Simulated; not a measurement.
## Strength of the C–C bond: C3H4O → CH3O + C2H

Species: C3H4O (propargyl alcohol) `C#CCO`, singlet; CH3O (hydroxymethyl radical) `[CH2]O`, doublet; C2H `[C]#C`, doublet. 

Shapes, held fixed at every level: PBE0-D4/def2-TZVP. Flexible molecules stand in one conformer, not always the lowest. Programs: an electronic-structure code. The zero-point and thermal change to 298 K, harmonic and unscaled (PBE0-D4/def2-TZVP), is -17.6 kJ/mol.

```
                level                    kind  ΔH(298 K) (kJ/mol)
        HF/def2-TZVPP            Hartree–Fock              +363.0
 r2SCAN-D4/def2-TZVPP                meta-GGA              +480.1
  BHLYP-D4/def2-TZVPP           global hybrid              +490.6
   PBE0-D4/def2-TZVPP           global hybrid              +504.0
r2SCAN0-D4/def2-TZVPP           global hybrid              +478.8
   wB97X-V/def2-TZVPP  range-separated hybrid              +513.7
    B2PLYP/def2-TZVPP           double hybrid              +499.1
```

B2PLYP/def2-TZVPP gives ΔH(298 K) = +499.1 kJ/mol; the levels span +363.0 to +513.7. The median of the levels is +490.6. Hartree–Fock misses the correlation of the pair that is broken and comes out low. No measured value is set beside it here. Spin contamination: C2H (⟨S²⟩ up to 1.11). Open shells run unrestricted unless RO is named.

Run times: 24 timed runs behind this (inputs of 3 to 8 atoms) needed 0.75 to 42 s of wall time each (median 2.1 s), on 2 to 4 threads of Arm Neoverse V1 (where recorded). Of these: PBE0-D4/def2-TZVPP single point (3 runs), 0.75 to 1.2 s each; PBE0-D4/def2-TZVP vibrational analysis (3 runs), 5.5 to 42 s each. This isn't a like-for-like benchmark. Some hosts were shared, so the times are rough. The program was a development build.
